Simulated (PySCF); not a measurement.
## Adiabatic ionisation energy: calculation against experiment

Energies: ωB97X-D3(BJ)/ma-def2-TZVP (PySCF, density fitting, integration grid level 2) on PBE0-D3(BJ)/ma-def2-SVP structures. Zero-point energies come from unscaled PBE0-D3(BJ)/ma-def2-SVP harmonic frequencies.

```
                                           molecule  computed / eV  measured / eV  difference
         thioformyl radical, [CH]=S (CHS•, doublet)           7.80           7.41        0.39
                                   C1CSSC1 (C3H6S2)           7.71           7.60        0.11
2-methylallyl radical, [CH2]C(=C)C (C4H7•, doublet)           7.92           7.90        0.02
                     imidazole, c1c[nH]cn1 (C3H4N2)           8.70           8.81       -0.11
                                  CN(C)C=O (C3H7NO)           9.14           9.13        0.01
                    3-pentanone, CCC(=O)CC (C5H10O)           9.27           9.31       -0.04
                 sulfur dimer, [S][S] (S2, triplet)           9.61           9.36        0.26
                                     CCCC=O (C4H8O)           9.75           9.82       -0.07
                     propionaldehyde, CCC=O (C3H6O)           9.91           9.96       -0.05
           tetrachloromethane, ClC(Cl)(Cl)Cl (CCl4)          11.27          11.47       -0.20
                        sulfur dioxide, O=S=O (O2S)          12.42          12.35        0.07
```

Measured values: NIST Chemistry WebBook, evaluated or the median of agreeing entries. Mean signed difference 0.04 eV, mean absolute 0.12 eV, over these rows.

Notes. tetrachloromethane: Cl1 and Cl3 are equivalent in the parent, but the relaxed radical cation is symmetry-broken (Td to C2v), as a Jahn-Teller-type distortion or an artefact of the method; its spin populations, distances and adiabatic value belong to that structure.

What do calculation and experiment give for methyl chloride, `CCl` (CH3Cl)?

Computed 11.21 eV, measured 11.26 eV.

Differences come from unrounded values, so a last digit can differ from that of the printed terms.

Cost: 12 timed runs behind this (inputs of 2 to 16 atoms) needed 31 s to 57 min of wall time each (median 13 min), on one thread of various Arm Neoverse and Intel Xeon processors. The hosts were shared, so the times are rough.
